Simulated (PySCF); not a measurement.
The PySCF input:
```python
from pyscf import gto, scf, mp

mol = gto.M(
    atom='''
P     0.004594    0.114263    0.002712
H    -1.029186   -0.817904    0.018903
H     0.960271   -0.896034   -0.059580
''',
    basis='def2-svp',
    charge=-1,
    spin=0,
    verbose=4,
)

mf = scf.RHF(mol)
mf.kernel()

pt = mp.MP2(mf)
pt.kernel()
print('E(MP2) = %.10f' % pt.e_tot)
```

### Question
What is the computed SCF-reference Mulliken (on the basis functions themselves) charges in atom order (PySCF with MP2/def2-SVP)?

### Answer
P1 -0.59, H2 -0.20, H3 -0.20

### Question
Give the MP2 correlation energy at the level MP2/def2-SVP.

### Answer
-0.1370 Eh
